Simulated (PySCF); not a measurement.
Gas-phase reaction: B2H6 + C4H6 (butadiene) = 2 BH2 + C4H8 (1-butene)

Energies from PySCF (xtb for GFN2), thermal terms from the rigid-rotor harmonic-oscillator model, ideal gas at 1 bar. S°(298 K) at PBE0/def2-TZVP differs from the NASA 1993 table for BH2 (+14 J/mol/K), C4H8 (1-butene) (-15 J/mol/K); whether the harmonic model or the table's entry is off was not settled. † marks an energy on the PBE0/def2-TZVP geometry and frequencies; other levels use their own. CCSD(T) freezes the core. 6-31G* has spherical d functions here. Open shells (unrestricted): BH2 (multiplicity 2); the rest are closed-shell singlets. GFN2 has no spin-polarisation term. B3LYP is the form with VWN-RPA correlation. CCSD(T) isn't extrapolated to the basis-set limit. The harmonic model lacks anharmonicity and excited electronic states, which grow with temperature; levels with a mode under 35 cm⁻¹ are left out. Internal rotation in C4H6 (butadiene), C4H8 (1-butene) is treated as a harmonic vibration of one conformer, which makes the entropy rough.

ΔH° and ΔS° at 298 K: B3LYP/def2-TZVP† 484 kJ, 172 J/K; CCSD(T)/def2-SVP† 473 kJ, 172 J/K; GFN2-xTB 500 kJ, 170 J/K; HF/6-31G* 313 kJ, 174 J/K.

Task: With the heat capacities included, give log10 K (1 bar) at 500, 1000, 1400, 1800, 2500 K from B3LYP/def2-TZVP†, CCSD(T)/def2-SVP†, GFN2-xTB, HF/6-31G*.

Result: 
| T (K) | B3LYP/def2-TZVP† | CCSD(T)/def2-SVP† | GFN2-xTB | HF/6-31G* |
|---|---|---|---|---|
| 500 | -41.5 | -40.3 | -43.3 | -23.6 |
| 1000 | -16.1 | -15.5 | -17.1 | -7.0 |
| 1400 | -8.9 | -8.5 | -9.8 | -2.4 |
| 1800 | -5.0 | -4.6 | -5.8 | 0.2 |
| 2500 | -1.2 | -0.9 | -1.9 | 2.6 |
